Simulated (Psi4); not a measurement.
# BHO2 (oxoborinic acid) at B2PLYP/def2-TZVPP (density fitting for correlation), part 2 of 2

Psi4 1.11. The steps go on from the part before.

**3. The distorted shape at the same level**

Contents of run_ase.py:

```python
import numpy as np
from ase.calculators.psi4 import Psi4
from ase import Atoms

mol = Atoms(['O', 'B', 'O', 'H'], positions=[
    [-1.831563, 0.564697, 1.143896],
    [-0.700363, 0.173197, 0.963996],
    [0.540237, -0.260803, 0.823996],
    [1.162300, -0.353500, -0.785700],
])
calc = Psi4(atoms=mol, method='b2plyp', basis='def2-TZVPP', memory='1600MB', num_threads=1, charge=0, multiplicity=1, label='calc')
calc.psi4.set_options({'puream': True, 'e_convergence': 1e-09, 'd_convergence': 1e-08, 'scf_type': 'pk', 'dft_radial_points': 99, 'dft_spherical_points': 590, 'num_frozen_docc': 3})
mol.calc = calc

print(f'energy: {mol.get_potential_energy():.6f} eV')
```

The run is started by

```console
python run_ase.py
```

calc.dat:

```text
=> Loading Basis Set <=

    Name: DEF2-TZVPP
    Role: ORBITAL
    Keyword: BASIS

         ---------------------------------------------------------
                                   SCF
                              RKS Reference
                        1 Threads,   1525 MiB Core
         ---------------------------------------------------------

  ==> Geometry <==

    Molecular point group: c1
    Full point group: C1

    Geometry (in Angstrom), charge = 0, multiplicity = 1:

       Center              X                  Y                   Z               Mass
    ------------   -----------------  -----------------  -----------------  -----------------
         O           -1.213620646365     0.419009337216     0.205468463345    15.994914619570
         B           -0.082420646365     0.027509337216     0.025568463345    11.009305360000
         O            1.158179353635    -0.406490662784    -0.114431536655    15.994914619570
         H            1.780242353635    -0.499187662784    -1.724127536655     1.007825032230

  Running in c1 symmetry.

  Rotational constants: A =      8.07234  B =      0.30215  C =      0.29125 [cm^-1]
  Rotational constants: A = 242002.69643  B =   9058.16208  C =   8731.34770 [MHz]
  Nuclear repulsion =   51.493115201107990

  Charge       = 0
  Multiplicity = 1
  Electrons    = 22
  Nalpha       = 11
  Nbeta        = 11

  ==> Algorithm <==

  SCF Algorithm Type is PK.
  DIIS enabled.
  MOM disabled.
  Fractional occupation disabled.
  Guess Type is SAD.
  Energy threshold   = 1.00e-09
  Density threshold  = 1.00e-08
  Integral threshold = 1.00e-12

  ==> Primary Basis <==

  Basis Set: DEF2-TZVPP
    Blend: DEF2-TZVPP
    Number of shells: 39
    Number of basis functions: 107
    Number of Cartesian functions: 123
    Spherical Harmonics?: true
    Max angular momentum: 3

  ==> DFT Potential <==

   => LibXC <=

    Version 7.1.2

   => Composite Functional: B2PLYP <=

    B2PLYP Double Hybrid Exchange-Correlation Functional

    Deriv               =              1
    GGA                 =           TRUE
    Meta                =          FALSE

    Exchange Hybrid     =           TRUE
    MP2 Hybrid          =           TRUE

   => Exchange Functionals <=

    0.4700     XC_GGA_X_B88

   => Exact (HF) Exchange <=

    0.5300               HF

   => Correlation Functionals <=

    0.7300     XC_GGA_C_LYP

   => MP2 Correlation <=

    0.2700       MP2

   => LibXC Density Thresholds  <==

    XC_GGA_C_LYP:  1.00E-14
    XC_GGA_X_B88:  1.00E-15

   => Molecular Quadrature <=

    Radial Scheme          =       TREUTLER
    Pruning Scheme         =           NONE
    Nuclear Scheme         =       TREUTLER

    Blocking Scheme        =         OCTREE
    BS radius alpha        =              1
    Pruning alpha          =              1
    Radial Points          =             99
    Spherical Points       =            590
    Total Points           =         227317
    Total Blocks           =           1695
    Max Points             =            256
    Max Functions          =            105
    Weights Tolerance      =       1.00E-15

  ==> Integral Setup <==

  Using in-core PK algorithm.
   Calculation information:
      Number of atoms:                   4
      Number of AO shells:              39
      Number of primitives:             68
      Number of atomic orbitals:       123
      Number of basis functions:       107

      Integral cutoff                 1.00e-12
      Number of threads:                 1

  Performing in-core PK
  Using 33391062 doubles for integral storage.
  We computed 275271 shell quartets total.
  Whereas there are 304590 unique shell quartets.

  ==> DiskJK: Disk-Based J/K Matrices <==

    J tasked:                  Yes
    K tasked:                  Yes
    wK tasked:                  No
    Memory [MiB]:             1000
    Schwarz Cutoff:          1E-12

  Cached 25.0% of DFT collocation blocks in 0.141 [GiB].

  Minimum eigenvalue in the overlap matrix is 1.4528314932E-04.
  Reciprocal condition number of the overlap matrix is 2.7495908863E-05.
    Using symmetric orthogonalization.

  ==> Pre-Iterations <==

  SCF Guess: Superposition of Atomic Densities via on-the-fly atomic UHF (no occupation information).

   -------------------------
    Irrep   Nso     Nmo
   -------------------------
     A        107     107
   -------------------------
    Total     107     107
   -------------------------

  ==> Iterations <==

                        Total Energy        Delta E     RMS |[F,P]|

   @RKS iter SAD:  -174.54624876854365   -1.74546e+02   0.00000e+00
   @RKS iter   1:  -175.27032952586652   -7.24081e-01   8.29756e-03 DIIS/ADIIS
   @RKS iter   2:  -174.38538263307638    8.84947e-01   1.42257e-02 DIIS/ADIIS
   @RKS iter   3:  -175.57391762119045   -1.18853e+00   2.34168e-03 DIIS/ADIIS
   @RKS iter   4:  -175.59951983612717   -2.56022e-02   1.24119e-03 DIIS/ADIIS
   @RKS iter   5:  -175.60695534269976   -7.43551e-03   4.85724e-04 DIIS/ADIIS
   @RKS iter   6:  -175.60827857705490   -1.32323e-03   1.18455e-04 DIIS/ADIIS
   @RKS iter   7:  -175.60837219131815   -9.36143e-05   2.64243e-05 DIIS
   @RKS iter   8:  -175.60838152408326   -9.33277e-06   4.41639e-06 DIIS
   @RKS iter   9:  -175.60838184702425   -3.22941e-07   2.28992e-06 DIIS
   @RKS iter  10:  -175.60838190588228   -5.88580e-08   8.18605e-07 DIIS
   @RKS iter  11:  -175.60838191217732   -6.29504e-09   8.24557e-08 DIIS
   @RKS iter  12:  -175.60838191226958   -9.22569e-11   1.59726e-08 DIIS
   @RKS iter  13:  -175.60838191227475   -5.17275e-12   5.09764e-09 DIIS
  Energy and wave function converged.

  ==> Post-Iterations <==

   Electrons on quadrature grid:
      Ntotal   =   22.0000000359 ; deviation = 3.586e-08

    Orbital Energies [Eh]
    ---------------------

    Doubly Occupied:

       1A    -19.809921     2A    -19.701401     3A     -7.150906
       4A     -1.160871     5A     -1.108080     6A     -0.574443
       7A     -0.492946     8A     -0.487386     9A     -0.485306
      10A     -0.390684    11A     -0.387359

    Virtual:

      12A     -0.154337    13A      0.057018    14A      0.111769
      15A      0.114401    16A      0.168527    17A      0.216878
      18A      0.226593    19A      0.265821    20A      0.304726
      21A      0.397220    22A      0.436566    23A      0.442998
      24A      0.475873    25A      0.491569    26A      0.568277
      27A      0.630154    28A      0.657358    29A      0.684023
      30A      0.712572    31A      0.738458    32A      0.798786
      33A      0.815187    34A      0.881811    35A      0.897537
      36A      0.952316    37A      0.962447    38A      0.983339
      39A      1.065441    40A      1.142781    41A      1.412886
      42A      1.501864    43A      1.509523    44A      1.696956
      45A      1.721177    46A      1.765668    47A      1.771929
      48A      1.795577    49A      1.797683    50A      1.925580
      51A      1.940856    52A      1.947780    53A      1.973627
      54A      2.106656    55A      2.234279    56A      2.305665
      57A      2.334229    58A      2.405600    59A      2.445203
      60A      2.464996    61A      2.552768    62A      2.652308
      63A      2.661966    64A      2.960868    65A      3.033868
      66A      3.070321    67A      3.138192    68A      3.182349
      69A      3.196771    70A      3.256613    71A      3.267759
      72A      3.307079    73A      3.350868    74A      3.393860
      75A      3.619435    76A      3.662067    77A      3.701863
      78A      4.062827    79A      4.221904    80A      4.506146
      81A      5.283266    82A      5.303282    83A      5.364460
      84A      5.368706    85A      5.377396    86A      5.469283
      87A      5.710142    88A      5.747591    89A      5.774434
      90A      5.815185    91A      5.952863    92A      6.058802
      93A      6.067555    94A      6.503236    95A      6.583625
      96A      6.647738    97A      6.707821    98A      6.747410
      99A      6.829160   100A      6.929020   101A      7.073252
     102A      7.145012   103A      7.167846   104A      7.439837
     105A     17.044411   106A     44.116757   107A     44.318483

    Final Occupation by Irrep:
              A
    DOCC [    11 ]
    NA   [    11 ]
    NB   [    11 ]

  @RKS Final Energy:  -175.60838191227475

   => Energetics <=

    Nuclear Repulsion Energy =             51.4931152011079902
    One-Electron Energy =                -343.2935639894234328
    Two-Electron Energy =                 126.4846056756559278
    DFT Exchange-Correlation Energy =     -10.2925387996152153
    Empirical Dispersion Energy =           0.0000000000000000
    VV10 Nonlocal Energy =                  0.0000000000000000
    Total Energy =                       -175.6083819122747514

Computation Completed

Properties will be evaluated at   0.000000,   0.000000,   0.000000 [a0]

Properties computed using the SCF density matrix

 Multipole Moments:

 ------------------------------------------------------------------------------------
     Multipole            Electronic (a.u.)      Nuclear  (a.u.)        Total (a.u.)
 ------------------------------------------------------------------------------------

 L = 1.  Multiply by 2.5417464519 to convert [e a0] to [Debye]
 Dipole X            :         -0.2632876            1.7472574            1.4839697
 Dipole Y            :          0.0645187           -0.4941475           -0.4296288
 Dipole Z            :          0.3695409           -1.6402630           -1.2707221
 Magnitude           :                                                    2.0003704

 ------------------------------------------------------------------------------------

	total time  =          8 seconds =       0.13 minutes

   => Loading Basis Set <=

    Name: (DEF2-TZVPP AUX)
    Role: RIFIT
    Keyword: DF_BASIS_MP2

	 --------------------------------------------------------
	                          DF-MP2
	      2nd-Order Density-Fitted Moller-Plesset Theory
	              RMP2 Wavefunction,   1 Threads

	 --------------------------------------------------------

   => Auxiliary Basis Set <=

  Basis Set: (DEF2-TZVPP AUX)
    Blend: DEF2-TZVPP-RI
    Number of shells: 76
    Number of basis functions: 258
    Number of Cartesian functions: 320
    Spherical Harmonics?: true
    Max angular momentum: 4

	 --------------------------------------------------------
	                 NBF =   107, NAUX =   258
	 --------------------------------------------------------
	   CLASS    FOCC     OCC    AOCC    AVIR     VIR    FVIR
	   PAIRS       3      11       8      96      96       0
	 --------------------------------------------------------

	-----------------------------------------------------------
	 ==================> DF-MP2 Energies <====================
	-----------------------------------------------------------
	 Reference Energy          =    -175.6083819122747514 [Eh]
	 Singles Energy            =      -0.0000000000000000 [Eh]
	 Same-Spin Energy          =      -0.1880168316657684 [Eh]
	 Opposite-Spin Energy      =      -0.5426619105701407 [Eh]
	 Correlation Energy        =      -0.7306787422359091 [Eh]
	 Total Energy              =    -176.3390606545106607 [Eh]
	-----------------------------------------------------------
	 ================> DF-SCS-MP2 Energies <==================
	-----------------------------------------------------------
	 SCS Same-Spin Scale       =       0.3333333333333333 [-]
	 SCS Opposite-Spin Scale   =       1.2000000000000000 [-]
	 SCS Same-Spin Energy      =      -0.0626722772219228 [Eh]
	 SCS Opposite-Spin Energy  =      -0.6511942926841688 [Eh]
	 SCS Correlation Energy    =      -0.7138665699060917 [Eh]
	 SCS Total Energy          =    -176.3222484821808393 [Eh]
	-----------------------------------------------------------

    B2PLYP Energy Summary
    ---------------------
    DFT Reference Energy                  =  -175.6083819122747514
    Scaled MP2 Correlation                =    -0.1972832604036955
    @Final double-hybrid DFT total energy =  -175.8056651726784594

	total time  =          0 seconds =       0.00 minutes
```

The script printed:

```text
energy: -4783.915820 eV
```

Run time: 9.3 s. Hardware: 1 thread of Intel Xeon 6975P-C (Granite Rapids), shared host; peak memory 0.62 GiB.

**4. What came out**

What follows sums up all 2 parts.

Level: B2PLYP/def2-TZVPP (density fitting for correlation), 3 core orbitals frozen.

```
                                                         quantity          value
                                        first shape: total energy  -175.94948 Eh
                   first shape: HOMO energy (SCF part's orbitals)      -10.88 eV
                   first shape: LUMO energy (SCF part's orbitals)        0.34 eV
                 first shape: HOMO–LUMO gap (SCF part's orbitals)       11.22 eV
                                    distorted shape: total energy  -175.80567 Eh
               distorted shape: HOMO energy (SCF part's orbitals)      -10.54 eV
               distorted shape: LUMO energy (SCF part's orbitals)       -4.20 eV
             distorted shape: HOMO–LUMO gap (SCF part's orbitals)        6.34 eV
energy change with the O3–H4 bond stretched from 0.960 to 1.728 Å       3.914 eV
```

In words: With the O3–H4 bond stretched from 0.960 to 1.728 Å the energy rises by 3.91 eV (90 kcal/mol). The first shape isn't relaxed at this level, so the change isn't measured from a minimum.
